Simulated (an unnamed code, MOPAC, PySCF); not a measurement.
Pair of molecules: C2H4 (SMILES C=C) (first 6 atoms) with C2H2 (SMILES C#C); geometry from B3LYP-D3(BJ)/def2-TZVP, rigid monomers moved along the line of their centres of mass till C2···H9 is 3.19 Å.
(charge 0, multiplicity 1):
```xyz
10

C     -0.38781    -0.56420    -0.41900
C      0.34346     0.54122    -0.43295
H      0.06642    -1.54772    -0.42256
H     -1.47053    -0.53077    -0.40563
H     -0.11075     1.52474    -0.43176
H      1.42618     0.50773    -0.44874
C      0.03092     0.01531     3.75940
C      0.04623     0.02357     4.95677
H      0.01835     0.00664     2.69414
H      0.05882     0.03227     6.01922
```

Counterpoise-corrected where a basis set is named; no monomer relaxation. Rows marked so take none.

Frozen-core correlation. CBS(a, b) extrapolates the correlation energy as X⁻³ and adds the Hartree–Fock energy of set b. Rows in 3-21G, 6-31G*, STO-3G carry no dispersion term and start afresh at each structure (6-31G* with six Cartesian d functions). MP2/6-31G* freezes PySCF's default core. The state that PM3, PM7 reach isn't checked; PM7 holds dispersion and hydrogen-bond terms.

Run with the unnamed code with Gaussian orbitals; MOPAC for PM3, PM7 (differences of heats of formation); PySCF for 3-21G rows, 6-31G* rows, STO-3G rows, the dispersion terms.

Other levels give for the interaction energy: PBE/def2-TZVPPD -1.02; B3LYP/def2-TZVPPD -0.65; B3LYP-D3(BJ)/def2-TZVPPD -1.34; wB97M-V/def2-TZVPPD -1.23; MP2/CBS(aug-cc-pVDZ, aug-cc-pVTZ) + ΔCCSD(T)/aug-cc-pVDZ -1.24 kcal/mol.

Common cheap choices:

```csv
level,interaction energy (kcal/mol),"less -1.24 (MP2/CBS(aug-cc-pVDZ, aug-cc-pVTZ) + ΔCCSD(T)/aug-cc-pVDZ)"
PM3,-0.39,0.86
PM7,-0.75,0.49
HF/STO-3G (no counterpoise),-0.32,0.92
BP86/6-31G* (no counterpoise),-1.14,0.10
B3LYP/3-21G (no counterpoise),-1.85,-0.61
B3LYP/6-31G*,-0.87,0.37
MP2/6-31G*,-1.07,0.17
MP2/6-31G* (no counterpoise),-1.80,-0.56
```
